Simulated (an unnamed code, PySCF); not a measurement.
Gas-phase reaction (SMILES): CCCCCCO + 5 C (CH4) -> 5 CC (C2H6) + CO (CH4O) [methanol]; bond separation energy.

Each molecule is optimised on its own at B3LYP-D3(BJ)/def2-TZVP (unnamed code), one conformer each, not searched for the lowest. Valence correlation only, unless marked. Spin-orbit coupling is left out. No relativistic terms. CBS marks a two-point X^-3 extrapolation of the correlation energy; Hartree-Fock from the larger set. The bracket is a focal-point correction in the basis named. Thermal terms are rigid-rotor harmonic-oscillator values from B3LYP-D3(BJ) frequencies (PySCF) at 298.15 K and 1 atm. 1 Eh = 627.5095 kcal/mol.

| species | E, RI-MP2/CBS(cc-pVTZ,cc-pVQZ)+[CCSD(T)-MP2]/cc-pVTZ (unnamed code) (Eh) | E, wB97M-V/def2-TZVPD (unnamed code) (Eh) | H - E (Eh) | G - E (Eh) |
|---|---|---|---|---|
| CCCCCCO | -311.92044 | -312.24274 | 0.20405 | 0.15888 |
| C (CH4) | -40.46125 | -40.49098 | 0.04840 | 0.02728 |
| CC (C2H6) | -79.71807 | -79.79204 | 0.07887 | 0.05302 |
| CO (CH4O) | -115.61425 | -115.71687 | 0.05533 | 0.02827 |

Work out ΔE and ΔH, ΔG, ΔS and the equilibrium constant at 298.15 K at the first level, then ΔH at the second.


1. ΔE = [5×(-79.71807) + (-115.61425)] - [(-311.92044) + 5×(-40.46125)] = 0.02209 Eh = 13.9 kcal/mol at RI-MP2/CBS(cc-pVTZ,cc-pVQZ)+[CCSD(T)-MP2]/cc-pVTZ.
2. The terms H - E add up to 0.00363 Eh, so ΔH = (0.02209 + (0.00363))×627.5095 = 16.1 kcal/mol.
3. The terms G - E add up to -0.00191 Eh, so ΔG = 12.7 kcal/mol, and ΔS = (0.00363 - (-0.00191))×627509.5/298.15 = 11.7 cal/(mol K).
4. log10 K = -ΔG/(RT ln 10) = -9.3, with RT ln 10 = 1.3642 kcal/mol.
5. At wB97M-V/def2-TZVPD the same steps give ΔE = 12.9 and ΔH = 15.2 kcal/mol, a shift of -0.9 from the first level.
6. Tabulated enthalpies of formation (CCCCCCO -75.5 kcal/mol, CRC Handbook; C (CH4) -17.8 kcal/mol, ATcT 1.112; CC (C2H6) -20.0 kcal/mol, ATcT 1.112; CO (CH4O) -48.0 kcal/mol, ATcT 1.112) give ΔH = 16.5, so the errors are -0.4 and -1.3 kcal/mol; the tables hold anharmonic motion, scalar relativity, and any other conformers, which both levels lack, and core correlation, which the frozen-core level lacks. G2/97 and CRC values are older and not checked against later work.
